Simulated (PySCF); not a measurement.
Work out the structure from these simulated measurements.

Formula: C4H8O2.

| Quantity | Value |
| --- | --- |
| 1H NMR | chemical shifts (computed TMS as zero) by class: 3.59 (8 H) ppm [GIAO B97-2/pcSseg-2] |
| Triplet | lowest triplet excitation (Tamm–Dancoff): 6.31 eV [TDA CAM-B3LYP/aug-cc-pVTZ] |
| 13C NMR | chemical shifts (computed TMS as zero) by class: 71.7 (4 C) ppm [GIAO B97-2/pcSseg-2] |
| Rotational structure | rotational constants A, B, C: 5.156, 4.741, 2.777 GHz [PBE0-D3(BJ)/def2-TZVP] |
| Dipole | 0.00 D [CAM-B3LYP/aug-cc-pVTZ] |
| UV, first state | lowest singlet excitation: 6.42 eV (193 nm, f = 0.000) [TDDFT CAM-B3LYP/aug-cc-pVTZ] |
| UV, strongest line | among the 10 lowest singlet transitions: S2 at 6.72 eV (184 nm, f = 0.074) [TDDFT CAM-B3LYP/aug-cc-pVTZ] |

The electronic properties come from PySCF, for the isolated species, density fitting. Levels stand in brackets. One conformer (not necessarily the lowest) at the PBE0-D3(BJ)/def2-TZVP geometry, without solvent, vibrations or thermal averaging. Each NMR value is the plain mean over a class of atoms that symmetry, rotation or inversion makes alike.

Problem. Give a SMILES that accounts for the data.

Solution. Numbering: `[CH2:1]1[CH2:2][O:3][CH2:4][CH2:5][O:6]1`. Its formula, C4H8O2, gives 1 degree of unsaturation: 1 ring and 0 π bonds in the structure found. 4 carbons fall into 1 class: ring sp3 carbon bound to oxygen [C1/C2/C4/C5] (71.7 ppm, 4 C). All hydrogens form one class (3.59 ppm): methylene hydrogen. The vanishing dipole is forced by symmetry. The optimised geometry has point group C2h and is an asymmetric top. Structure: 1,4-dioxane (`C1COCCO1`). Computed isomers that give other values at the same levels: `CCCC(=O)O` (13C chemical shifts (computed TMS as zero) by class: 180.7 (1 C), 37.5 (1 C), 22.0 (1 C), 16.2 (1 C) ppm); `CC(C)C(=O)O` (13C chemical shifts (computed TMS as zero) by class: 184.7 (1 C), 37.1 (1 C), 21.7 (2 C) ppm); `CCC(=O)OC` (13C chemical shifts (computed TMS as zero) by class: 182.2 (1 C), 54.5 (1 C), 30.1 (1 C), 10.7 (1 C) ppm). The assignments are read from this structure; whether some other isomer fits the data as well wasn't checked.

Wall-clock times with 14 atoms in the input: B97-2/pcSseg-2 NMR shielding (4 runs), 15 to 47 s each; TDDFT CAM-B3LYP/aug-cc-pVTZ, 84 s; PBE0-D3(BJ)/def2-TZVP geometry optimisation, 2.9 min. They ran on 2 threads of various AMD EPYC and Intel Xeon processors. This isn't a like-for-like benchmark. The hosts were shared, so the times are rough.
